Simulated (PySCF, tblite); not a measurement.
# C₂H₂F₃NO: bond homolysis

Wanted: bond homolysis for C₂H₂F₃NO (`NC(=O)C(F)(F)F`).

Computed with tblite 0.8.0 and PySCF 2.14.0 and routines of our own; the level stands in each step. Atoms count from 0.

### 1 The starting structure

9 atoms, charge 0, multiplicity 1; geometry from: start built from the parent or by distance geometry.

### 2 Geometry optimisation with GFN2-xTB

Job settings and geometry (Å):

```
{"job": {"kind": "relax", "xc": "GFN2-xTB", "basis": "xTB"}, "charge": 0, "multiplicity": 1}
N      1.397800    -0.377300     0.090300
C      0.246000     0.513200    -0.029300
O      0.519400     1.731500    -0.058600
C     -1.124000     0.011900    -0.065600
F     -1.225300    -0.837300    -1.153500
F     -1.970500     1.084500    -0.188100
F     -1.412300    -0.763000     1.052900
H      1.964800    -0.283500     0.974500
H      1.631200    -1.068000    -0.672900
```

Run with:

```bash
$ OMP_NUM_THREADS=1 python redox_run.py task.json out
```

The driver reads the jobs from task.json and runs them one after another.

The program printed:

```text
step      E/eV     max force
  0    -719.15142    6.602
  1    -719.64159    4.730
  2    -719.83834    2.559
  3    -719.93179    0.818
  4    -720.00716    0.823
  5    -720.06101    0.953
  6    -720.12974    0.986
  7    -720.19077    1.005
  8    -720.27920    1.083
  9    -720.34193    0.849
 10    -720.38609    0.659
 11    -720.42608    0.548
 12    -720.46300    0.747
 13    -720.50641    0.798
 14    -720.55819    0.760
 15    -720.61577    0.726
 16    -720.64438    0.853
 17    -720.65988    0.801
 18    -720.67489    0.419
 19    -720.68745    0.464
 20    -720.69778    0.276
 21    -720.70225    0.124
 22    -720.70400    0.115
 23    -720.70497    0.091
 24    -720.70567    0.072
 25    -720.70597    0.076
 26    -720.70610    0.034
 27    -720.70618    0.034
 28    -720.70633    0.048
 29    -720.70647    0.046
 30    -720.70659    0.030
 31    -720.70666    0.025
 32    -720.70671    0.019
 33    -720.70675    0.022
 34    -720.70678    0.017
 35    -720.70680    0.013
 36    -720.70682    0.009
```

Step by step: (not every step is listed)

| step | energy from step 0 (eV) | largest force (eV/Å) |
| --- | --- | --- |
| 0 | 0.0000 | 6.6021 |
| 1 | -0.4902 | 4.7300 |
| 2 | -0.6869 | 2.5588 |
| 3 | -0.7804 | 0.8179 |
| 4 | -0.8557 | 0.8234 |
| 5 | -0.9096 | 0.9531 |
| 6 | -0.9783 | 0.9865 |
| 7 | -1.0394 | 1.0045 |
| 8 | -1.1278 | 1.0827 |
| 10 | -1.2347 | 0.6592 |
| 12 | -1.3116 | 0.7467 |
| 14 | -1.4068 | 0.7596 |
| 16 | -1.4930 | 0.8531 |
| 18 | -1.5235 | 0.4194 |
| 20 | -1.5464 | 0.2760 |
| 22 | -1.5526 | 0.1151 |
| 24 | -1.5543 | 0.0718 |
| 26 | -1.5547 | 0.0340 |
| 28 | -1.5549 | 0.0475 |
| 30 | -1.5552 | 0.0297 |
| 31 | -1.5552 | 0.0245 |
| 32 | -1.5553 | 0.0187 |
| 33 | -1.5553 | 0.0224 |
| 34 | -1.5554 | 0.0167 |
| 35 | -1.5554 | 0.0133 |
| 36 | -1.5554 | 0.0086 |

Close pairs (by a distance rule), those that changed most:

| bond | before (Å) | after (Å) | change (Å) |
| --- | --- | --- | --- |
| N0–C1 | 1.461 | 1.341 | -0.120 |
| C1–C3 | 1.459 | 1.560 | +0.101 |
| C1–O2 | 1.249 | 1.199 | -0.050 |
| N0–H8 | 1.055 | 1.006 | -0.049 |
| C3–F5 | 1.372 | 1.325 | -0.047 |
| N0–H7 | 1.055 | 1.008 | -0.047 |
| C3–F6 | 1.391 | 1.344 | -0.046 |
| C3–F4 | 1.384 | 1.347 | -0.037 |

The final coordinates are the input of the step that follows.

### 3 Vibrational analysis with GFN2-xTB

Job settings and geometry (Å):

```
{"job": {"kind": "ir", "xc": "GFN2-xTB", "basis": "xTB"}, "charge": 0, "multiplicity": 1}
N      1.307113    -0.341815     0.098980
C      0.358471     0.605375     0.130822
O      0.520398     1.773593     0.345256
C     -1.055143    -0.000489    -0.132954
F     -1.044513    -0.799191    -1.217421
F     -1.985192     0.923622    -0.321187
F     -1.442089    -0.773992     0.896418
H      2.264627    -0.069781     0.257019
H      1.103450    -1.305333    -0.107292
```

The program printed:

```text
mode    cm-1     km/mol
  1      19.9     13.52
  2     191.1     10.02
  3     215.1      2.98
  4     353.0     10.01
  5     393.8     48.58
  6     401.5    174.36
  7     444.9      0.39
  8     523.0     10.11
  9     559.3     59.42
 10     591.9     45.34
 11     695.3     17.99
 12     718.8      0.86
 13    1032.4     77.65
 14    1048.9    332.38
 15    1099.6    146.53
 16    1156.5    247.60
 17    1281.4     41.73
 18    1444.2     92.62
 19    1832.0    554.01
 20    3454.9     46.52
 21    3522.0     35.16
ZPE 125.485  H(298)-E 146.335  G(298)-E 43.507 kJ/mol  S 344.89 J/(mol K)
```

The strongest bands and the atoms that carry them (share of the mass-weighted mode):

```
cm⁻¹  km/mol                               atoms
 402   174.4                    H8 58 %, N0 15 %
 559    59.4                    H7 73 %, H8 12 %
1032    77.7  H8 32 %, N0 23 %, H7 21 %, O2 10 %
1049   332.4           C3 73 %, F6 13 %, F4 12 %
1100   146.5                             C3 68 %
1156   247.6                    C3 68 %, F5 22 %
1444    92.6           H8 40 %, H7 31 %, N0 21 %
1832   554.0                    C1 64 %, O2 32 %
```

### 4 Geometry optimisation at PBE0-D3(BJ)/def2-SVP

The job, as its differences from that of step 3:

```diff
@@ -1,2 +1,2 @@
-{"job": {"kind": "ir", "xc": "GFN2-xTB", "basis": "xTB"}, "charge": 0, "multiplicity": 1}
+{"job": {"xc": "PBE0", "basis": "def2-SVP", "d3": "d3bj", "grid": 1, "kind": "geom"}, "charge": 0, "multiplicity": 1}
 N      1.307113    -0.341815     0.098980
```

The program printed:

```text
step   0  E = -506.05461083  max force = 0.013741
step   1  E = -506.05523583  max force = 0.006587
step   2  E = -506.05581911  max force = 0.003927
step   3  E = -506.05591860  max force = 0.002497
step   4  E = -506.05594498  max force = 0.002122
step   5  E = -506.05602575  max force = 0.001269
step   6  E = -506.05611809  max force = 0.002076
step   7  E = -506.05628138  max force = 0.002752
step   8  E = -506.05637391  max force = 0.001615
step   9  E = -506.05642986  max force = 0.001503
step  10  E = -506.05646273  max force = 0.001245
step  11  E = -506.05650440  max force = 0.001593
step  12  E = -506.05654347  max force = 0.001025
step  13  E = -506.05655968  max force = 0.000331
step  14  E = -506.05657545  max force = 0.000680
step  15  E = -506.05631035  max force = 0.002757
step  16  E = -506.05654776  max force = 0.001520
step  17  E = -506.05658368  max force = 0.001188
step  18  E = -506.05655359  max force = 0.001735
step  19  E = -506.05659728  max force = 0.000903
step  20  E = -506.05661367  max force = 0.000414
step  21  E = -506.05662085  max force = 0.001014
step  22  E = -506.05662487  max force = 0.000995
step  23  E = -506.05662320  max force = 0.000260
optimisation converged
```

It took 65 s on 1 thread of Intel Xeon 6975P-C, shared host.

Along the way: (the energy doesn't fall at every step)

```csv
step,energy from step 0 (eV),largest force component (eV/Å)
0,0.0000,0.7066
1,-0.0170,0.3387
2,-0.0329,0.2019
3,-0.0356,0.1284
4,-0.0363,0.1091
5,-0.0385,0.0653
6,-0.0410,0.1068
7,-0.0455,0.1415
8,-0.0480,0.0830
9,-0.0495,0.0773
10,-0.0504,0.0640
11,-0.0515,0.0819
12,-0.0526,0.0527
13,-0.0530,0.0170
14,-0.0535,0.0350
15,-0.0462,0.1418
16,-0.0527,0.0782
17,-0.0537,0.0611
18,-0.0529,0.0892
19,-0.0541,0.0464
20,-0.0545,0.0213
21,-0.0547,0.0521
22,-0.0548,0.0512
23,-0.0548,0.0134
```

Close pairs (by a distance rule), those that changed most:

```csv
bond,before (Å),after (Å),change (Å)
C3–F6,1.344,1.323,-0.022
C1–C3,1.560,1.544,-0.016
C1–O2,1.199,1.205,+0.007
N0–C1,1.341,1.347,+0.007
N0–H7,1.008,1.012,+0.004
N0–H8,1.006,1.010,+0.004
C3–F4,1.347,1.344,-0.003
C3–F5,1.325,1.327,+0.003
```

The next job starts from the end point, and lists it.

```csv
at the end point,value
point group (found at 0.08 Å tolerance),C1
"rotational constants (GHz, main isotopes)","3.810, 2.518, 2.061"
dipole moment (D),3.94
```

### 5 Single point (C2H2F3NO): M06-2X/def2-TZVP

Geometry: PBE0-D3(BJ)/def2-SVP.

Job settings and geometry (Å):

```
{"job": {"kind": "sp", "xc": "M06-2X", "basis": "def2-TZVP", "grid": 3}, "charge": 0, "multiplicity": 1}
N      1.323243    -0.382205    -0.077412
C      0.356051     0.459442     0.337090
O      0.514404     1.466164     0.980788
C     -1.065872     0.055946    -0.110311
F     -1.088154    -1.162911    -0.675301
F     -1.520433     0.924922    -1.004573
F     -1.889465     0.042690     0.924659
H      2.280514    -0.167171     0.170341
H      1.113695    -1.224143    -0.594155
```

The program printed:

```text
coarse grid: 41504 points
cycle   1  E = -506.7117121385  dE =  1.539e+00  |g| = 1.195e+00  |ddm| = 2.510e+00
cycle   2  E = -506.3604184846  dE =  3.513e-01  |g| = 1.912e+00  |ddm| = 1.655e+00
cycle   3  E = -506.9720543462  dE = -6.116e-01  |g| = 2.105e-01  |ddm| = 1.073e+00
cycle   4  E = -506.9785230580  dE = -6.469e-03  |g| = 9.646e-02  |ddm| = 1.533e-01
cycle   5  E = -506.9800814497  dE = -1.558e-03  |g| = 1.279e-02  |ddm| = 6.332e-02
cycle   6  E = -506.9801164325  dE = -3.498e-05  |g| = 5.429e-03  |ddm| = 1.206e-02
cycle   7  E = -506.9801237271  dE = -7.295e-06  |g| = 1.733e-03  |ddm| = 5.888e-03
final grid: 118624 points
cycle   8  E = -506.9812458064  dE = -8.335e-06  |g| = 2.700e-03  |ddm| = 1.238e-02
cycle   9  E = -506.9812454878  dE =  3.186e-07  |g| = 3.210e-03  |ddm| = 3.330e-03
cycle  10  E = -506.9812470665  dE = -1.579e-06  |g| = 4.999e-04  |ddm| = 1.740e-03
cycle  11  E = -506.9812471101  dE = -4.363e-08  |g| = 2.173e-04  |ddm| = 3.873e-04
cycle  12  E = -506.9812471190  dE = -8.860e-09  |g| = 6.734e-05  |ddm| = 1.641e-04
converged SCF energy = -506.9812471190
```

Wall time 14 s (1 thread of Intel Xeon 6975P-C, shared host); peak memory 0.92 GiB.

### 6 Geometry optimisation with GFN2-xTB

This step treats C2H2F2NO radical, labelled `NC(=O)[C](F)F` (the label fixes atoms and charge, not where charge and spin sit).

Job settings and geometry (Å):

```
{"job": {"kind": "relax", "xc": "GFN2-xTB", "basis": "xTB"}, "charge": 0, "multiplicity": 2}
N      1.339500    -0.388300    -0.082700
C      0.345300     0.468100     0.314100
O      0.531900     1.458600     0.984000
C     -1.068400     0.070600    -0.130900
F     -1.523700     0.921100    -0.993200
F     -1.900500     0.041000     0.915900
H      2.280900    -0.161300     0.159300
H      1.125100    -1.215100    -0.589100
```

The program printed:

```text
step      E/eV     max force
  0    -589.44317    2.184
  1    -589.53500    0.982
  2    -589.54774    0.497
  3    -589.55504    0.250
  4    -589.55877    0.345
  5    -589.56104    0.189
  6    -589.56312    0.197
  7    -589.56609    0.202
  8    -589.56851    0.188
  9    -589.57017    0.117
 10    -589.57108    0.108
 11    -589.57199    0.136
 12    -589.57333    0.143
 13    -589.57495    0.138
 14    -589.57671    0.139
 15    -589.57860    0.135
 16    -589.58080    0.225
 17    -589.58341    0.242
 18    -589.58672    0.222
 19    -589.59177    0.317
 20    -589.60098    0.469
 21    -589.61732    0.651
 22    -589.64400    0.756
 23    -589.64136    1.776
 24    -589.72749    0.766
 25    -589.78981    0.732
 26    -589.82780    1.202
 27    -589.87052    1.136
 28    -589.90989    0.969
 29    -589.93570    0.945
 30    -589.95876    0.531
 31    -589.96541    0.207
 32    -589.96975    0.200
 33    -589.97339    0.208
 34    -589.97892    0.221
 35    -589.98211    0.205
 36    -589.98406    0.120
 37    -589.98609    0.121
 38    -589.98745    0.103
 39    -589.98817    0.083
 40    -589.98844    0.040
 41    -589.98856    0.038
 42    -589.98868    0.050
 43    -589.98884    0.044
 44    -589.98901    0.045
 45    -589.98914    0.043
 46    -589.98921    0.032
 47    -589.98927    0.022
 48    -589.98932    0.019
 49    -589.98937    0.018
 50    -589.98940    0.026
 51    -589.98946    0.036
 52    -589.98955    0.041
 53    -589.98965    0.032
 54    -589.98970    0.013
 55    -589.98971    0.006
```

Step by step: (not every step is listed)

```csv
step,energy from step 0 (eV),largest force (eV/Å)
0,0.0000,2.1843
1,-0.0918,0.9816
2,-0.1046,0.4968
3,-0.1119,0.2495
4,-0.1156,0.3454
5,-0.1179,0.1892
6,-0.1200,0.1972
7,-0.1229,0.2020
8,-0.1253,0.1876
12,-0.1302,0.1434
16,-0.1376,0.2246
20,-0.1578,0.4687
24,-0.2843,0.7661
28,-0.4667,0.9691
32,-0.5266,0.1999
36,-0.5409,0.1203
40,-0.5453,0.0397
44,-0.5458,0.0450
48,-0.5462,0.0188
50,-0.5462,0.0264
51,-0.5463,0.0362
52,-0.5464,0.0410
53,-0.5465,0.0323
54,-0.5465,0.0126
55,-0.5465,0.0064
```

Distances of close pairs at the start and the end, largest changes first:

```csv
bond,before (Å),after (Å),change (Å)
C1–C3,1.534,1.440,-0.095
C3–F4,1.294,1.330,+0.036
C3–F5,1.338,1.314,-0.024
N0–H7,0.993,1.004,+0.011
C1–O2,1.210,1.219,+0.009
N0–H6,0.998,1.005,+0.007
N0–C1,1.371,1.365,-0.006
```

The end geometry stands in the next job.

### 7 Infrared spectrum with GFN2-xTB

Job settings and geometry (Å):

```
{"job": {"kind": "ir", "xc": "GFN2-xTB", "basis": "xTB"}, "charge": 0, "multiplicity": 2}
N      1.268296    -0.228118    -0.224516
C      0.354759     0.431550     0.545335
O      0.648657     1.067972     1.542794
C     -1.002125     0.307642     0.080870
F     -1.354896    -0.353519    -1.018148
F     -2.037745     0.871384     0.659745
H      2.234356    -0.169171     0.046590
H      1.018951    -0.733270    -1.055373
```

The program printed:

```text
mode    cm-1     km/mol
  1      61.4     14.96
  2     125.5     28.07
  3     189.0      9.34
  4     193.0    257.74
  5     368.3      7.37
  6     473.0      3.69
  7     483.4     21.27
  8     544.1     14.49
  9     611.4     22.31
 10     739.6     25.55
 11    1015.9     16.43
 12    1170.6    192.62
 13    1249.4    282.91
 14    1402.6     45.14
 15    1440.8     39.69
 16    1662.4    362.03
 17    3485.9     48.21
 18    3558.3     25.24
ZPE 112.297  H(298)-E 132.714  G(298)-E 30.138 kJ/mol  S 344.04 J/(mol K)
```

Hardware: 1 thread of Intel Xeon 6975P-C, shared host.

Which atoms move in the most intense modes:

```
cm⁻¹  km/mol                               atoms
 126    28.1  F5 30 %, C3 23 %, H7 12 %, N0 11 %
 193   257.7           H7 51 %, N0 17 %, C3 16 %
1171   192.6  C1 31 %, C3 24 %, N0 17 %, H6 12 %
1249   282.9                    C3 63 %, F5 15 %
1403    45.1  C3 42 %, H6 18 %, C1 14 %, H7 13 %
1441    39.7  H7 30 %, H6 20 %, C3 17 %, N0 14 %
1662   362.0                    C1 61 %, O2 32 %
3486    48.2                    H6 48 %, H7 48 %
```

### 8 Optimising the geometry at PBE0-D3(BJ)/def2-SVP

This step treats C₂H₂F₂NO radical, labelled `NC(=O)[C](F)F` (the label fixes atoms and charge, not where charge and spin sit).

The job, as its differences from that of step 7:

```diff
@@ -1,2 +1,2 @@
-{"job": {"kind": "ir", "xc": "GFN2-xTB", "basis": "xTB"}, "charge": 0, "multiplicity": 2}
+{"job": {"xc": "PBE0", "basis": "def2-SVP", "d3": "d3bj", "grid": 1, "kind": "geom"}, "charge": 0, "multiplicity": 2}
 N      1.268296    -0.228118    -0.224516
```

The program printed:

```text
step   0  E = -406.30987048  max force = 0.030550
step   1  E = -406.30993551  max force = 0.013707
step   2  E = -406.31151809  max force = 0.008131
step   3  E = -406.31179202  max force = 0.002738
step   4  E = -406.31183665  max force = 0.003166
step   5  E = -406.31189759  max force = 0.001774
step   6  E = -406.31190933  max force = 0.000537
step   7  E = -406.31191044  max force = 0.000392
optimisation converged
```

It took 29 s on 1 thread of Intel Xeon 6975P-C, shared host.

Relaxation path:

| step | energy from step 0 (eV) | largest force component (eV/Å) |
| --- | --- | --- |
| 0 | 0.0000 | 1.5709 |
| 1 | -0.0018 | 0.7048 |
| 2 | -0.0448 | 0.4181 |
| 3 | -0.0523 | 0.1408 |
| 4 | -0.0535 | 0.1628 |
| 5 | -0.0552 | 0.0912 |
| 6 | -0.0555 | 0.0276 |
| 7 | -0.0555 | 0.0202 |

Distances of close pairs at the start and the end, largest changes first:

| bond | before (Å) | after (Å) | change (Å) |
| --- | --- | --- | --- |
| C1–C3 | 1.440 | 1.475 | +0.036 |
| C3–F5 | 1.314 | 1.301 | -0.013 |
| C3–F4 | 1.330 | 1.322 | -0.008 |
| N0–H7 | 1.004 | 1.010 | +0.006 |
| N0–H6 | 1.005 | 1.011 | +0.006 |
| C1–O2 | 1.219 | 1.214 | -0.006 |
| N0–C1 | 1.365 | 1.359 | -0.005 |

The final coordinates are the input of the step that follows.

```csv
at the end point,value
point group (found at 0.08 Å tolerance),C1
"rotational constants (GHz, main isotopes)","5.587, 3.454, 2.146"
dipole moment (D),3.65
⟨S²⟩,0.756
```

### 9 Single point (C2H2F2NO radical): M06-2X/def2-TZVP

Geometry: PBE0-D3(BJ)/def2-SVP.

Job settings and geometry (Å):

```
{"job": {"kind": "sp", "xc": "M06-2X", "basis": "def2-TZVP", "grid": 3}, "charge": 0, "multiplicity": 2}
N      1.245279    -0.339584    -0.113782
C      0.326556     0.380953     0.582067
O      0.555720     1.018996     1.588646
C     -1.045989     0.267781     0.052564
F     -1.233710    -0.149619    -1.188015
F     -1.941666     1.131826     0.431547
H      2.201648    -0.323181     0.212999
H      1.023094    -0.793888    -0.987488
```

The program printed:

```text
coarse grid: 36208 points
cycle   1  E = -406.8193433631  dE =  1.321e+00  |g| = 7.458e-01  |ddm| = 1.770e+00
cycle   2  E = -406.3365404230  dE =  4.828e-01  |g| = 1.370e+00  |ddm| = 1.545e+00
cycle   3  E = -407.0408164285  dE = -7.043e-01  |g| = 1.466e-01  |ddm| = 1.153e+00
cycle   4  E = -407.0476782364  dE = -6.862e-03  |g| = 8.728e-02  |ddm| = 1.355e-01
cycle   5  E = -407.0508045291  dE = -3.126e-03  |g| = 1.534e-02  |ddm| = 7.012e-02
cycle   6  E = -407.0512128633  dE = -4.083e-04  |g| = 7.941e-03  |ddm| = 3.340e-02
cycle   7  E = -407.0513405801  dE = -1.277e-04  |g| = 4.101e-03  |ddm| = 2.282e-02
cycle   8  E = -407.0513618811  dE = -2.130e-05  |g| = 1.630e-03  |ddm| = 9.033e-03
cycle   9  E = -407.0513655342  dE = -3.653e-06  |g| = 5.973e-04  |ddm| = 2.952e-03
final grid: 104360 points
cycle  10  E = -407.0520916849  dE = -6.985e-06  |g| = 1.153e-03  |ddm| = 7.560e-03
cycle  11  E = -407.0520920003  dE = -3.155e-07  |g| = 1.130e-03  |ddm| = 1.606e-03
cycle  12  E = -407.0520923988  dE = -3.985e-07  |g| = 2.490e-04  |ddm| = 5.973e-04
cycle  13  E = -407.0520924653  dE = -6.645e-08  |g| = 1.797e-04  |ddm| = 3.788e-04
cycle  14  E = -407.0520924961  dE = -3.081e-08  |g| = 7.336e-05  |ddm| = 2.300e-04
cycle  15  E = -407.0520925067  dE = -1.059e-08  |g| = 3.820e-05  |ddm| = 1.590e-04
cycle  16  E = -407.0520925100  dE = -3.383e-09  |g| = 9.707e-06  |ddm| = 1.244e-04
converged SCF energy = -407.0520925100
```

It took 27 s on 1 thread of Intel Xeon 6975P-C, shared host; peak memory 0.86 GiB.

### 10 Optimising the geometry with GFN2-xTB

This step treats CH2NO radical, labelled `N[C]=O` (the label fixes atoms and charge, not where charge and spin sit).

Job settings and geometry (Å):

```
{"job": {"kind": "relax", "xc": "GFN2-xTB", "basis": "xTB"}, "charge": 0, "multiplicity": 2}
N      1.339500    -0.388300    -0.082700
C      0.345300     0.468100     0.314100
O      0.531900     1.458600     0.984000
H      2.278000    -0.152500     0.149700
H      1.110500    -1.228000    -0.582800
```

The program printed:

```text
step      E/eV     max force
  0    -273.67972    2.440
  1    -273.75221    1.012
  2    -273.76177    0.790
  3    -273.77011    0.373
  4    -273.77680    0.424
  5    -273.78768    0.302
  6    -273.79180    0.247
  7    -273.79485    0.193
  8    -273.79668    0.140
  9    -273.79742    0.087
 10    -273.79768    0.067
 11    -273.79792    0.050
 12    -273.79807    0.035
 13    -273.79813    0.018
 14    -273.79815    0.012
 15    -273.79816    0.011
 16    -273.79817    0.012
 17    -273.79818    0.010
 18    -273.79818    0.006
```

Relaxation path:

```csv
step,energy from step 0 (eV),largest force (eV/Å)
0,0.0000,2.4396
1,-0.0725,1.0125
2,-0.0821,0.7897
3,-0.0904,0.3725
4,-0.0971,0.4239
5,-0.1080,0.3020
6,-0.1121,0.2471
7,-0.1151,0.1927
8,-0.1170,0.1399
9,-0.1177,0.0867
10,-0.1180,0.0674
11,-0.1182,0.0498
12,-0.1184,0.0352
13,-0.1184,0.0181
14,-0.1184,0.0124
15,-0.1184,0.0114
16,-0.1185,0.0122
17,-0.1185,0.0100
18,-0.1185,0.0065
```

Distances of close pairs at the start and the end, largest changes first:

| bond | before (Å) | after (Å) | change (Å) |
| --- | --- | --- | --- |
| N0–C1 | 1.371 | 1.320 | -0.051 |
| N0–H3 | 0.995 | 1.021 | +0.026 |
| C1–O2 | 1.210 | 1.201 | -0.009 |
| N0–H4 | 1.004 | 1.005 | +0.002 |

The next job starts from the end point, and lists it.

### 11 Vibrational analysis with GFN2-xTB

Job settings and geometry (Å):

```
{"job": {"kind": "ir", "xc": "GFN2-xTB", "basis": "xTB"}, "charge": 0, "multiplicity": 2}
N      1.339224    -0.370309    -0.067561
C      0.401446     0.461631     0.346618
O      0.440872     1.487257     0.970117
H      2.333083    -0.223976     0.116325
H      1.090526    -1.196811    -0.583219
```

The program printed:

```text
mode    cm-1     km/mol
  1     405.7    266.04
  2     475.4      8.23
  3     566.5     20.83
  4    1028.4     21.96
  5    1260.4     42.24
  6    1445.4     33.12
  7    1876.5    487.07
  8    3166.6     10.78
  9    3502.5     21.95
ZPE 82.109  H(298)-E 94.071  G(298)-E 17.275 kJ/mol  S 257.57 J/(mol K)
```

Which atoms move in the most intense modes:

```csv
cm⁻¹,km/mol,atoms
406,266.0,"H4 51 %, H3 29 %, N0 19 %"
566,20.8,"H3 31 %, H4 31 %, C1 27 %"
1028,22.0,"H4 36 %, N0 25 %, H3 25 %, O2 11 %"
1260,42.2,"C1 41 %, N0 34 %, H3 13 %, O2 10 %"
1445,33.1,"H4 47 %, H3 37 %, N0 14 %"
1876,487.1,"C1 64 %, O2 33 %"
3167,10.8,H3 94 %
3502,21.9,H4 93 %
```

(Part 1 of 3 ends here.)
